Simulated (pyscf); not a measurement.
H₃C–Cr(=O)(=O)–OH (SMILES [CH3][Cr](=[O])(=[O])[OH]) → O=Cr(=O)=O (SMILES [O]=[Cr](=[O])=[O]) + CH₄ (SMILES C) (elimination; singlet surface; C–Cr, H–O broken, C–H formed). PySCF, gas phase, ωB97X-D3(BJ)/def2-SVP geometries. Energies in kJ/mol from the reactant's lowest minimum found.

```json
[
 {"level": "ωB97X-D3(BJ)/def2-TZVP", "barrier": "189.6", "reaction energy": "+185.4"},
 {"level": "PBE/def2-TZVP", "barrier": "155.6", "reaction energy": "+154.5"},
 {"level": "r²SCAN/def2-TZVP", "barrier": "…", "reaction energy": "+173.2"},
 {"level": "B3LYP-D3(BJ)/def2-TZVP", "barrier": "184.3", "reaction energy": "+175.2"},
 {"level": "M06-2X/def2-TZVP", "barrier": "…", "reaction energy": "…"},
 {"level": "ωB97M-D3(BJ)/def2-TZVP", "barrier": "190.2", "reaction energy": "+181.1"}
]
```

Task: Complete the blanks.

Result: 
- r²SCAN/def2-TZVP, barrier: 169.2
- M06-2X/def2-TZVP, barrier: 200.7
- M06-2X/def2-TZVP, reaction energy: +205.3

On the product side the descent ends in an adduct with a C–Cr contact, 81.2 kJ/mol under the separated species and 85.5 kJ/mol under the saddle at ωB97X-D3(BJ)/def2-TZVP. At r²SCAN, M06-2X the saddle lies under the separated products, which points to a path from their complex (located at ωB97X-D3(BJ) alone), and parting the products costs more than the saddle. What is counted as broken (C–Cr) persists as a longer contact in the product adduct; parting that adduct is a step of its own. At the saddle there is also a short Cr–H contact that neither side keeps. One saddle was located; it need not be the lowest between these sides.
